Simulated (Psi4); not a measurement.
**HNO3 (peroxynitrous acid) at M06-2X/6-311+G(d,p)**

What is the energy change on altering one bond length of HNO3 (peroxynitrous acid) at M06-2X/6-311+G**? 

Program for the calculation: Psi4 1.11.

1 further run of the same task is left out (set aside as unsound or not needed).

**1. The system as given**

HNO3: 5 atoms, total charge 0, spin state singlet. As SMILES, `O=NOO`. The coordinates come from a PBE0-D4/def2-TZVP relaxation. This is one conformer, not always the lowest.

Bond lengths: O1–N2 1.180 Å, N2–O3 1.353 Å, O3–O4 1.401 Å, O4–H5 0.984 Å. Angles: O1–N2–O3 114.6°, N2–O3–O4 114.1°, O3–O4–H5 101.0°.

**2. Energy and forces at M06-2X/6-311+G(d,p)**

The input, hno3.py:

```python
import psi4

psi4.set_memory('2200 MB')
psi4.set_num_threads(1)
psi4.set_output_file('psi4.out', False)

mol = psi4.geometry("""
O      0.136350    -0.835310     0.979060
N     -0.871770    -0.628300     0.400790
O     -0.775090     0.288530    -0.589000
O      0.508600     0.826880    -0.747550
H      1.001920     0.348200    -0.043280
units angstrom
symmetry c1
no_reorient
no_com
""")

psi4.set_options({
    'basis': '6-311+G**',
    'reference': 'rks',
    'puream': True,
    'e_convergence': 1e-09,
    'd_convergence': 1e-08,
    'scf_type': 'pk',
    'dft_radial_points': 99,
    'dft_spherical_points': 590,
})

E, wfn = psi4.gradient('m06-2x', molecule=mol, return_wfn=True)
print('gradient / Eh bohr^-1')
print(E.np.round(6))
print(f'energy = {wfn.energy():.10f} Eh')
for k, v in sorted(psi4.core.scalar_variables().items()):
    print(f'{k:45s} {v:18.10f}')
```

The run is started by

```bash
$ python hno3.py
```

psi4.out:

```text
Psi4 1.11 release

gradient() will perform analytic gradient computation.

   => Loading Basis Set <=

    Name: 6-311+G**
    Role: ORBITAL
    Keyword: BASIS

         ---------------------------------------------------------
                                   SCF
                              RKS Reference
                        1 Threads,   2098 MiB Core
         ---------------------------------------------------------

  ==> Geometry <==

    Molecular point group: c1
    Full point group: C1

    Geometry (in Angstrom), charge = 0, multiplicity = 1:

       Center              X                  Y                   Z               Mass
    ------------   -----------------  -----------------  -----------------  -----------------
         O            0.136350000000    -0.835310000000     0.979060000000    15.994914619570
         N           -0.871770000000    -0.628300000000     0.400790000000    14.003074004430
         O           -0.775090000000     0.288530000000    -0.589000000000    15.994914619570
         O            0.508600000000     0.826880000000    -0.747550000000    15.994914619570
         H            1.001920000000     0.348200000000    -0.043280000000     1.007825032230

  Running in c1 symmetry.

  Rotational constants: A =      0.66438  B =      0.27423  C =      0.19411 [cm^-1]
  Rotational constants: A =  19917.59461  B =   8221.12574  C =   5819.20740 [MHz]
  Nuclear repulsion =  124.505206358298807

  Charge       = 0
  Multiplicity = 1
  Electrons    = 32
  Nalpha       = 16
  Nbeta        = 16

  ==> Algorithm <==

  SCF Algorithm Type is PK.
  DIIS enabled.
  MOM disabled.
  Fractional occupation disabled.
  Guess Type is SAD.
  Energy threshold   = 1.00e-09
  Density threshold  = 1.00e-08
  Integral threshold = 1.00e-12

  ==> Primary Basis <==

  Basis Set: 6-311+G**
    Blend: 6-311+G**
    Number of shells: 44
    Number of basis functions: 94
    Number of Cartesian functions: 98
    Spherical Harmonics?: true
    Max angular momentum: 2

  ==> DFT Potential <==

   => LibXC <=

    Version 7.1.2

   => Composite Functional: M06-2X <=

    Deriv               =              1
    GGA                 =           TRUE
    Meta                =           TRUE

    Exchange Hybrid     =           TRUE
    MP2 Hybrid          =          FALSE

   => Exchange Functionals <=

    1.0000   XC_HYB_MGGA_X_M06_2X

   => Exact (HF) Exchange <=

    0.5400               HF

   => Correlation Functionals <=

    1.0000   XC_MGGA_C_M06_2X

   => LibXC Density Thresholds  <==

    XC_MGGA_C_M06_2X:  1.00E-12
    XC_HYB_MGGA_X_M06_2X:  1.00E-15

   => Molecular Quadrature <=

    Radial Scheme          =       TREUTLER
    Pruning Scheme         =           NONE
    Nuclear Scheme         =       TREUTLER

    Blocking Scheme        =         OCTREE
    BS radius alpha        =              1
    Pruning alpha          =              1
    Radial Points          =             99
    Spherical Points       =            590
    Total Points           =         283274
    Total Blocks           =           2114
    Max Points             =            256
    Max Functions          =             94
    Weights Tolerance      =       1.00E-15

  ==> Integral Setup <==

  Using in-core PK algorithm.
   Calculation information:
      Number of atoms:                   5
      Number of AO shells:              44
      Number of primitives:             82
      Number of atomic orbitals:        98
      Number of basis functions:        94

      Integral cutoff                 1.00e-12
      Number of threads:                 1

  Performing in-core PK
  Using 19940690 doubles for integral storage.
  We computed 464197 shell quartets total.
  Whereas there are 490545 unique shell quartets.

  ==> DiskJK: Disk-Based J/K Matrices <==

    J tasked:                  Yes
    K tasked:                  Yes
    wK tasked:                  No
    Memory [MiB]:              595
    Schwarz Cutoff:          1E-12

  Cached 50.0% of DFT collocation blocks in 0.804 [GiB].

  Minimum eigenvalue in the overlap matrix is 7.9455832068E-04.
  Reciprocal condition number of the overlap matrix is 1.0065965333E-04.
    Using symmetric orthogonalization.

  ==> Pre-Iterations <==

  SCF Guess: Superposition of Atomic Densities via on-the-fly atomic UHF (no occupation information).

   -------------------------
    Irrep   Nso     Nmo
   -------------------------
     A         94      94
   -------------------------
    Total      94      94
   -------------------------

  ==> Iterations <==

                        Total Energy        Delta E     RMS |[F,P]|

   @RKS iter SAD:  -280.33437487249745   -2.80334e+02   0.00000e+00
   @RKS iter   1:  -280.71207020776825   -3.77695e-01   5.62382e-03 ADIIS/DIIS
   @RKS iter   2:  -280.61517665182771    9.68936e-02   8.11026e-03 ADIIS/DIIS
   @RKS iter   3:  -280.80146313721758   -1.86286e-01   1.38804e-03 ADIIS/DIIS
   @RKS iter   4:  -280.80674961150112   -5.28647e-03   5.84864e-04 ADIIS/DIIS
   @RKS iter   5:  -280.80780936879830   -1.05976e-03   1.42268e-04 ADIIS/DIIS
   @RKS iter   6:  -280.80792100821981   -1.11639e-04   4.97715e-05 DIIS
   @RKS iter   7:  -280.80793379738537   -1.27892e-05   2.23582e-05 DIIS
   @RKS iter   8:  -280.80793697451196   -3.17713e-06   1.18533e-05 DIIS
   @RKS iter   9:  -280.80793773790424   -7.63392e-07   1.84019e-06 DIIS
   @RKS iter  10:  -280.80793776171640   -2.38122e-08   3.30304e-07 DIIS
   @RKS iter  11:  -280.80793776245753   -7.41124e-10   5.71229e-08 DIIS
   @RKS iter  12:  -280.80793776248606   -2.85354e-11   8.45280e-09 DIIS
  Energy and wave function converged.

  ==> Post-Iterations <==

   Electrons on quadrature grid:
      Ntotal   =   31.9999999868 ; deviation = -1.324e-08

    Orbital Energies [Eh]
    ---------------------

    Doubly Occupied:

       1A    -19.792465     2A    -19.744635     3A    -19.730329
       4A    -14.978977     5A     -1.434950     6A     -1.305593
       7A     -1.111552     8A     -0.818764     9A     -0.722597
      10A     -0.652810    11A     -0.651127    12A     -0.533428
      13A     -0.530385    14A     -0.530177    15A     -0.409301
      16A     -0.401036

    Virtual:

      17A     -0.059746    18A      0.020484    19A      0.058238
      20A      0.089163    21A      0.094923    22A      0.095708
      23A      0.141229    24A      0.165108    25A      0.175984
      26A      0.181517    27A      0.197519    28A      0.206625
      29A      0.220292    30A      0.248592    31A      0.271960
      32A      0.287219    33A      0.305380    34A      0.329714
      35A      0.362683    36A      0.376436    37A      0.464787
      38A      0.532848    39A      0.751056    40A      0.757852
      41A      0.821310    42A      0.927621    43A      0.997642
      44A      1.008302    45A      1.030992    46A      1.041912
      47A      1.066201    48A      1.119342    49A      1.122582
      50A      1.163201    51A      1.238461    52A      1.358961
      53A      1.426793    54A      1.528722    55A      1.609763
      56A      1.758681    57A      1.778748    58A      1.836876
      59A      1.890100    60A      2.059632    61A      2.200395
      62A      2.427475    63A      2.505435    64A      2.547983
      65A      2.684446    66A      2.720566    67A      2.782141
      68A      2.970338    69A      3.041435    70A      3.111432
      71A      3.178194    72A      3.211482    73A      3.320726
      74A      3.342757    75A      3.540408    76A      3.644125
      77A      3.712982    78A      3.825939    79A      3.862819
      80A      4.147968    81A      4.459519    82A      4.863308
      83A      4.929087    84A      4.999918    85A      5.070056
      86A      5.136164    87A      5.383586    88A      5.479272
      89A      5.748194    90A      6.126567    91A     35.417685
      92A     49.843867    93A     49.876402    94A     49.957025

    Final Occupation by Irrep:
              A
    DOCC [    16 ]
    NA   [    16 ]
    NB   [    16 ]

  @RKS Final Energy:  -280.80793776248606

   => Energetics <=

    Nuclear Repulsion Energy =            124.5052063582988069
    One-Electron Energy =                -630.8441616531780483
    Two-Electron Energy =                 241.3357547069703628
    DFT Exchange-Correlation Energy =     -15.8047371745771734
    Empirical Dispersion Energy =           0.0000000000000000
    VV10 Nonlocal Energy =                  0.0000000000000000
    Total Energy =                       -280.8079377624860626

Computation Completed

Properties will be evaluated at   0.000000,   0.000000,   0.000000 [a0]

Properties computed using the SCF density matrix

 Multipole Moments:

 ------------------------------------------------------------------------------------
     Multipole            Electronic (a.u.)      Nuclear  (a.u.)        Total (a.u.)
 ------------------------------------------------------------------------------------

 L = 1.  Multiply by 2.5417464519 to convert [e a0] to [Debye]
 Dipole X            :         11.9118175          -11.6059231            0.3058945
 Dipole Y            :          3.2865617           -3.4187035           -0.1321418
 Dipole Z            :          0.4375222           -0.1845696            0.2529526
 Magnitude           :                                                    0.4183514

 ------------------------------------------------------------------------------------

	total time  =         23 seconds =       0.38 minutes

         ------------------------------------------------------------
                                   SCF GRAD
         ------------------------------------------------------------

  ==> Geometry <==

    Molecular point group: c1
    Full point group: C1

    Geometry (in Angstrom), charge = 0, multiplicity = 1:

       Center              X                  Y                   Z               Mass
    ------------   -----------------  -----------------  -----------------  -----------------
         O            0.136350000000    -0.835310000000     0.979060000000    15.994914619570
         N           -0.871770000000    -0.628300000000     0.400790000000    14.003074004430
         O           -0.775090000000     0.288530000000    -0.589000000000    15.994914619570
         O            0.508600000000     0.826880000000    -0.747550000000    15.994914619570
         H            1.001920000000     0.348200000000    -0.043280000000     1.007825032230

  Nuclear repulsion =  124.505206358298807

  ==> Basis Set <==

  Basis Set: 6-311+G**
    Blend: 6-311+G**
    Number of shells: 44
    Number of basis functions: 94
    Number of Cartesian functions: 98
    Spherical Harmonics?: true
    Max angular momentum: 2

  ==> DirectJKGrad: Integral-Direct SCF Gradients <==

    Gradient:                    1
    J tasked:                  Yes
    K tasked:                  Yes
    wK tasked:                  No
    Integrals threads:           1
    Schwarz Cutoff:          1E-12

  ==> DFT Potential <==

   => LibXC <=

    Version 7.1.2

   => Composite Functional: M06-2X <=

    Deriv               =              1
    GGA                 =           TRUE
    Meta                =           TRUE

    Exchange Hybrid     =           TRUE
    MP2 Hybrid          =          FALSE

   => Exchange Functionals <=

    1.0000   XC_HYB_MGGA_X_M06_2X

   => Exact (HF) Exchange <=

    0.5400               HF

   => Correlation Functionals <=

    1.0000   XC_MGGA_C_M06_2X

   => LibXC Density Thresholds  <==

    XC_MGGA_C_M06_2X:  1.00E-12
    XC_HYB_MGGA_X_M06_2X:  1.00E-15

   => Molecular Quadrature <=

    Radial Scheme          =       TREUTLER
    Pruning Scheme         =           NONE
    Nuclear Scheme         =       TREUTLER

    Blocking Scheme        =         OCTREE
    BS radius alpha        =              1
    Pruning alpha          =              1
    Radial Points          =             99
    Spherical Points       =            590
    Total Points           =         283274
    Total Blocks           =           2114
    Max Points             =            256
    Max Functions          =             94
    Weights Tolerance      =       1.00E-15

  -Total Gradient:
     Atom            X                  Y                   Z
    ------   -----------------  -----------------  -----------------
       1        0.005015881887    -0.000823292834     0.002644264020
       2       -0.000891660782     0.002824508007    -0.003455947621
       3        0.001853650552     0.000420359412     0.000167997112
       4       -0.003020584247     0.002559843999    -0.003898403460
       5       -0.002965044988    -0.005011632151     0.004573170130

	total time  =          5 seconds =       0.08 minutes
```

Standard output:

```text
gradient / Eh bohr^-1
[[ 0.005016 -0.000823  0.002644]
 [-0.000892  0.002825 -0.003456]
 [ 0.001854  0.00042   0.000168]
 [-0.003021  0.00256  -0.003898]
 [-0.002965 -0.005012  0.004573]]
energy = -280.8079377625 Eh
CURRENT ENERGY                                   -280.8079377625
CURRENT REFERENCE ENERGY                         -280.8079377625
DD SOLVATION ENERGY                                 0.0000000000
DFT FUNCTIONAL TOTAL ENERGY                      -280.8079377625
DFT TOTAL ENERGY                                 -280.8079377625
DFT VV10 ENERGY                                     0.0000000000
DFT XC ENERGY                                     -15.8047371746
GRID ELECTRONS ALPHA                               15.9999999934
GRID ELECTRONS BETA                                15.9999999934
GRID ELECTRONS TOTAL                               31.9999999868
NUCLEAR REPULSION ENERGY                          124.5052063583
ONE-ELECTRON ENERGY                              -630.8441616532
PCM POLARIZATION ENERGY                             0.0000000000
PE ENERGY                                           0.0000000000
SCF ITERATION ENERGY                             -280.8079377625
SCF ITERATIONS                                     12.0000000000
SCF TOTAL ENERGY                                 -280.8079377625
TWO-ELECTRON ENERGY                               241.3357547070
XC GRID RADIAL POINTS                              99.0000000000
XC GRID SPHERICAL POINTS                          590.0000000000
XC GRID TOTAL POINTS                           283274.0000000000
```

It took 30 s on 1 thread of Intel Xeon 6975P-C (Granite Rapids), shared host; peak memory 1.2 GiB.

(Part 1 of 2 ends here.)
